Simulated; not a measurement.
Input file:

```yaml
crystal:
  periodic: [false, false, false]
  atoms:
    - {symbol: Si, position_ang: [0.000000, 0.000000, 0.000000]}
    - {symbol: As, position_ang: [0.000000, 0.000000, 2.095000]}
basis:
  gaussian: {orbitals: def2-SVP}
total_charge: 1
correlation: {method: fic_mrcisd_q, electrons: outside_noble_gas, active_space: {window: {electrons: 2, orbitals: 2}, places: [1, 2]}}
accuracy: high
scf: {lower_state_search: off}
```

```sh
$ dft run in.yaml --threads 1 --pin off --events-out ev --progress --plain --max-ram 2393MiB
```

**Question.** How does this run end?

**Answer.** Refused. The input was made wrong on purpose (two definitions of the active space), so the run isn't a sound calculation of what was asked.
```
Error: invalid value for `correlation.active_space`: name one of window, places and ras
```

Cost: the run behind this (2 atoms in its input) lasted 0.03 s of wall time on one thread of Arm Neoverse V2. The host was shared, so the time is rough. The program was a development build.
